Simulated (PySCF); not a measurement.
**Choosing a basis for TDDFT**

Species: C4H9FS.
Atom-mapped SMILES: `[CH3:1][CH2:2][CH2:3][S:4][CH2:5][F:6]` (hydrogens: H7, H8, H9 on C1; H10, H11 on C2; H12, H13 on C3; H14, H15 on C5)

TDDFT with PBE0 (PySCF), vertical singlets, core orbitals frozen in the response, spherical d and f functions. Isolated species at its PBE0-D3(BJ)/def2-SVP geometry (one conformer only).

```
      basis  functions  diffuse  S1 (eV)  S2 (eV)  S3 (eV)  S4 (eV)  S5 (eV)  LUMO (eV)  α (au)
     6-31G*        106       no     6.10     7.77     7.98     8.59     8.73       1.22    60.4
    6-31+G*        130      yes     5.75     6.28     6.64     6.97     7.08       0.28    68.1
   def2-SVP        133       no     6.36     7.19     8.01     8.12     8.42       1.32    60.8
aug-cc-pVDZ        223      yes     5.69     5.89     6.34     6.53     6.65      -0.12    74.8
  def2-TZVP        246       no     5.85     6.79     7.42     7.73     7.88       0.72    69.9
```

How much do these states and the polarisability depend on the basis?

States are compared by their number. Against the largest diffuse basis here (aug-cc-pVDZ, itself not a converged limit), sets without diffuse functions differ by up to 0.67 eV in S1 and 2.08 eV in S5; the smaller diffuse sets differ by up to 0.06 and 0.44 eV. State by state, the largest deviation of a set without diffuse functions is S1 0.67, S2 1.88, S3 1.66, S4 2.06, S5 2.08 eV. The same number needn't mean the same state in each row. Against aug-cc-pVDZ the polarisability deviates by -19% in 6-31G*, -9% in 6-31+G*, -19% in def2-SVP, -7% in def2-TZVP. A single + in a Pople set puts diffuse functions on heavy atoms only.

Wall-clock times with 15 atoms in the input: TDDFT PBE0/6-31G*, 13 s; TDDFT PBE0/6-31+G*, 15 s; TDDFT PBE0/def2-SVP, 16 s; TDDFT PBE0/aug-cc-pVDZ, 31 s; TDDFT PBE0/def2-TZVP, 40 s. They ran on one thread of Arm Neoverse V1 or Arm Neoverse V2. The times give a sense of scale, and aren't a controlled comparison. The hosts were shared, so the times are rough.
